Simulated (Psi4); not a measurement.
**BH3S (SMILES BS) at CCSD(T)/2ZaPa-NR (density fitting, density fitting for correlation)**

What is the energy change on altering one bond length of BH3S at CCSD(T)/2ZaPa-NR (density fitting, density fitting for correlation)? Input form: a Python script.

Program for the calculation: Psi4 1.11.

1 further run of the same task is left out (set aside as unsound or not needed).

**1. The system as given**

BH3S has 5 atoms, charge 0, and is taken as a singlet. As SMILES, `BS`. The shape is that of a PBE0-D4/def2-TZVP optimisation.

Bond lengths: B1–S2 1.765 Å, B1–H3 1.192 Å, B1–H4 1.190 Å, S2–H5 1.344 Å. Angles: B1–S2–H5 99.2°, S2–B1–H3 115.8°, S2–B1–H4 121.4°, H3–B1–H4 122.7°.

**2. A single-point energy at CCSD(T)/2ZaPa-NR (density fitting, density fitting for correlation)**

File job.py:

```python
import psi4

psi4.set_memory('1600 MB')
psi4.set_num_threads(1)
psi4.core.set_output_file('output.dat', False)

geom = psi4.geometry("""
B     -0.392100    -0.421000     0.088100
S      0.161700     1.236900    -0.154300
H     -1.562900    -0.556400     0.264200
H      0.367100    -1.337600     0.074200
H      1.476100     1.004400    -0.313600
no_reorient
no_com
""")

psi4.set_options({
    'basis': '2ZaPa-NR',
    'scf_type': 'df',
    'cc_type': 'df',
})

e, wfn = psi4.energy('ccsd(t)', return_wfn=True)
print('E =', round(e, 9))
```

Run with:

```bash
python job.py
```

output.dat:

```text
[...]
  Running in c1 symmetry.
[...]
  Nuclear repulsion =   43.070548964180013
[...]
  Multiplicity = 1
[...]
  Nalpha       = 12
  Nbeta        = 12
[...]
    Number of basis functions: 63
[...]
   @DF-RHF iter   1:  -423.93808872090585   -5.54146e-01   3.04383e-03 DIIS/ADIIS
[...]
   @DF-RHF iter  11:  -423.97661028977973   -2.84217e-12   6.37574e-09 DIIS
[...]
    Orbital Energies [Eh]
    ---------------------
    Doubly Occupied:
       1A    -91.951443     2A     -8.965575     3A     -7.634628
       4A     -6.646165     5A     -6.644601     6A     -6.643693
       7A     -0.995961     8A     -0.690544     9A     -0.578899
      10A     -0.501171    11A     -0.454902    12A     -0.405557
[...]
  @DF-RHF Final Energy:  -423.97661028977973
   => Energetics <=
    Nuclear Repulsion Energy =             43.0705489641800128
    One-Electron Energy =                -669.8680403012020861
    Two-Electron Energy =                 202.8208810472423238
    Total Energy =                       -423.9766102897797282
[...]
 Multipole Moments:
 ------------------------------------------------------------------------------------
     Multipole            Electronic (a.u.)      Nuclear  (a.u.)        Total (a.u.)
 ------------------------------------------------------------------------------------
 L = 1.  Multiply by 2.5417464519 to convert [e a0] to [Debye]
 Dipole X            :         -1.3737034            1.7139816            0.3402782
 Dipole Y            :        -31.9546748           31.7394621           -0.2152127
 Dipole Z            :          3.7602955           -3.7860663           -0.0257708
 Magnitude           :                                                    0.4034475
[...]
      * MP2 total energy:                  -424.246209042138
[...]
      * CCSD total energy:                 -424.278118150024
[...]
      * CCSD(T) total energy                -424.286732495251
[...]
```

The script printed:

```text
E = -424.286732495
```

Run time: 7.8 s. Hardware: 1 thread of AMD EPYC 9R45 (Zen 5), shared host; peak memory 0.24 GiB.

**3. The distorted shape at the same level**

File job.py:

```python
import psi4

psi4.set_memory(1600000000)
psi4.set_num_threads(1)
psi4.core.set_output_file('output.dat', False)

molecule = psi4.geometry("""
0 1
B     -0.274976    -0.407455     0.070483
S      0.278824     1.250445    -0.171917
H     -1.562900    -0.556400     0.264200
H      0.484224    -1.324055     0.056583
H      1.593224     1.017945    -0.331217
no_reorient
no_com
""")

psi4.set_options({
    'basis': '2ZaPa-NR',
    'scf_type': 'df',
    'cc_type': 'df',
})

result = psi4.energy('ccsd(t)', molecule=molecule)
print('E =', round(result, 9))
```

Run with:

```bash
python job.py
```

output.dat:

```text
[...]
  Running in c1 symmetry.
[...]
  Nuclear repulsion =   42.731548018962265
[...]
  Multiplicity = 1
[...]
  Nalpha       = 12
  Nbeta        = 12
[...]
    Number of basis functions: 63
[...]
   @DF-RHF iter   1:  -423.93491960199145   -5.79106e-01   2.94201e-03 DIIS/ADIIS
[...]
   @DF-RHF iter  11:  -423.97110054879931   -2.33058e-12   6.40887e-09 DIIS
[...]
    Orbital Energies [Eh]
    ---------------------
    Doubly Occupied:
       1A    -91.954024     2A     -8.968089     3A     -7.647172
       4A     -6.648664     5A     -6.647120     6A     -6.646188
       7A     -0.998146     8A     -0.681479     9A     -0.581292
      10A     -0.485380    11A     -0.455910    12A     -0.407669
[...]
  @DF-RHF Final Energy:  -423.97110054879931
   => Energetics <=
    Nuclear Repulsion Energy =             42.7315480189622647
    One-Electron Energy =                -669.1630300416044292
    Two-Electron Energy =                 202.4603814738428298
    Total Energy =                       -423.9711005487993134
[...]
 Multipole Moments:
 ------------------------------------------------------------------------------------
     Multipole            Electronic (a.u.)      Nuclear  (a.u.)        Total (a.u.)
 ------------------------------------------------------------------------------------
 L = 1.  Multiply by 2.5417464519 to convert [e a0] to [Debye]
 Dipole X            :         -6.3918816            6.8046241            0.4127425
 Dipole Y            :        -32.5205571           32.3281779           -0.1923792
 Dipole Z            :          4.5136540           -4.5517663           -0.0381123
 Magnitude           :                                                    0.4569668
[...]
      * MP2 total energy:                  -424.241191450827
[...]
      * CCSD total energy:                 -424.273389473916
[...]
      * CCSD(T) total energy                -424.282154938460
[...]
```

On the terminal:

```text
E = -424.282154938
```

It took 7.5 s on 1 thread of AMD EPYC 9R45 (Zen 5), shared host; peak memory 0.24 GiB.

**4. Results**

At CCSD(T)/2ZaPa-NR (density fitting, density fitting for correlation):

| quantity | value |
| --- | --- |
| first shape: total energy | -424.28673 Eh |
| first shape: HOMO energy (Hartree–Fock orbitals) | -11.04 eV |
| first shape: LUMO energy (Hartree–Fock orbitals) | 1.14 eV |
| first shape: HOMO–LUMO gap (Hartree–Fock orbitals) | 12.18 eV |
| first shape: correlation energy | -310.1 mEh |
| first shape: (T) correction | -8.61 mEh |
| first shape: T1 diagnostic | 0.011 |
| distorted shape: total energy | -424.28215 Eh |
| distorted shape: HOMO energy (Hartree–Fock orbitals) | -11.09 eV |
| distorted shape: LUMO energy (Hartree–Fock orbitals) | 1.12 eV |
| distorted shape: HOMO–LUMO gap (Hartree–Fock orbitals) | 12.22 eV |
| distorted shape: correlation energy | -311.1 mEh |
| distorted shape: (T) correction | -8.77 mEh |
| distorted shape: T1 diagnostic | 0.011 |
| energy change with the B1–H3 bond stretched from 1.192 to 1.311 Å | 0.125 eV |

**Reading.** With the B1–H3 bond stretched from 1.192 to 1.311 Å the energy rises by 0.12 eV (12.0 kJ/mol). The first shape isn't relaxed at this level, so the change isn't measured from a minimum. The triples (first shape) make up 2.8 % of the correlation energy. The triples (distorted shape) make up 2.8 % of the correlation energy.
